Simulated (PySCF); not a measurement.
One of the candidates below gave these computed data.

All candidates are C5H6.

| technique | computed result |
| --- | --- |
| 13C NMR | chemical shifts (computed TMS as zero) by class: 92.6 (1 C), 69.6 (1 C), 10.9 (2 C), 1.8 (1 C) ppm [GIAO PBE0/pcSseg-1] |
| XPS | C1s 289.9, C1s 290.5, C1s 290.8 (×2), C1s 291.5 eV [ΔSCF SCAN, pcX-2 on the ionised atom, pcseg-1 elsewhere, spin-free X2C] |
| Polarisability | 55.9 au [wB97X-D/def2-SVPD] |
| Couplings | largest of the computed one-bond spin–spin couplings (means over like bonds): 13C–1H +262.7, 13C–13C +200.7, 13C–1H +172.6, 13C–1H +171.2 (×2), 13C–1H +167.9 (×2), 13C–13C +95.5, 13C–13C +15.5, 13C–13C +15.0 (×2) Hz [B3LYP/pcJ-1, spin–dipole term left out] |
| UV, strongest line | among the 8 lowest singlet transitions: S8 at 8.52 eV (146 nm, f = 0.145) [TDDFT wB97X-D/def2-SVPD] |
| Triplet | lowest triplet excitation (Tamm–Dancoff): 5.48 eV [TDA wB97X-D/def2-SVPD] |
| UV, first state | lowest singlet excitation: 6.40 eV (194 nm, f = 0.000) [TDDFT wB97X-D/def2-SVPD] |
| Rotational structure | rotational constants A, B, C: 15.878, 3.410, 3.240 GHz [GFN2-xTB] |

The electronic properties come from PySCF, for the isolated species, density fitting. Levels stand in brackets. Geometry: GFN2-xTB; no solvent, vibrations or thermal averaging. Each NMR value is the plain mean over a class of atoms that symmetry, rotation or inversion makes alike.

Question: Which candidate is it?
A. `C#CCC=C`
B. `C#C/C=C/C`
C. `C#CC1CC1`
D. `C=C=C=CC`

Answer: C. It is `C#CC1CC1`. Numbering: `[CH:1]#[C:2][CH:3]1[CH2:4][CH2:5]1`. Its formula, C5H6, gives 3 degrees of unsaturation: 1 ring and 2 π bonds in the structure found. 5 carbons fall into 4 classes; from least to most shielded: alkyne carbon [C2] (92.6 ppm), terminal alkyne carbon [C1] (69.6 ppm), three-membered-ring carbon [C4/C5] (10.9 ppm, 2 C), propargylic carbon [C3] (1.8 ppm). The couplings run between: +262.7 Hz, terminal alkyne carbon [C1] and its hydrogen; +200.7 Hz, terminal alkyne carbon [C1] and alkyne carbon [C2]; +172.6 Hz, propargylic carbon [C3] and its hydrogen; +171.2 Hz, three-membered-ring carbon [C4] and its hydrogen (with 1 like pair); +167.9 Hz, three-membered-ring carbon [C4] and its hydrogen (with 1 like pair); +95.5 Hz, alkyne carbon [C2] and propargylic carbon [C3]; +15.5 Hz, three-membered-ring carbon [C4] and three-membered-ring carbon [C5]; +15.0 Hz, propargylic carbon [C3] and three-membered-ring carbon [C4] (with 1 like pair). The core levels belong to: C1s 289.9 eV, terminal alkyne carbon [C1]; C1s 290.5 eV, alkyne carbon [C2]; C1s 290.8 eV, three-membered-ring carbon [C4/C5]; C1s 291.5 eV, propargylic carbon [C3]. The hole state at 290.5 eV has ⟨S²⟩ = 0.85 against 0.75, so that value is less sure. The optimised geometry has point group Cs and is an asymmetric top.

The others, at the same levels:
- `C=C=C=CC` fails: it has 5 carbon classes against 4; its computed 13C shifts are 185.3 (1 C), 177.6 (1 C), 118.4 (1 C), 97.1 (1 C), 24.2 (1 C) ppm, rotational constant A is 29.925 GHz (against 15.878 GHz) and smallest rotational constant is 2.121 GHz (against 3.240 GHz).
- `C#C/C=C/C` fails: it has 5 carbon classes against 4; its computed 13C shifts are 152.5 (1 C), 116.5 (1 C), 87.0 (1 C), 85.9 (1 C), 23.0 (1 C) ppm, rotational constant A is 38.662 GHz (against 15.878 GHz) and smallest rotational constant is 2.187 GHz (against 3.240 GHz).
- `C#CCC=C` fails: it has 5 carbon classes against 4; its computed 13C shifts are 143.1 (1 C), 123.1 (1 C), 86.1 (1 C), 76.4 (1 C), 27.9 (1 C) ppm, rotational constant A is 17.937 GHz (against 15.878 GHz) and smallest rotational constant is 2.544 GHz (against 3.240 GHz).

Each candidate is one conformer, not necessarily the lowest. Dipoles, sizes and rotational constants follow the conformer. The torsions of the flexible species, by atom-mapped SMILES:
- `[CH:1]#[C:2][CH2:3][CH:4]=[CH2:5]`: C2–C3–C4–C5 -121°

Run times: 10 timed runs behind this (inputs of 11 atoms) took 5.3 to 23 s of wall time each (median 14 s), on one thread of Intel Xeon 6975P-C (where recorded). For example: PBE0/pcSseg-1 NMR shielding (4 runs), 5.3 to 18 s each; B3LYP/pcJ-1 indirect spin-spin coupling, 10 s; TDDFT PBE0/def2-SVPD (2 runs), 7.1 to 21 s each; TDDFT B3LYP/def2-SVPD, 18 s; TDDFT wB97X-D/def2-SVPD, 18 s. This isn't a like-for-like benchmark. Some hosts were shared, so the times are rough.
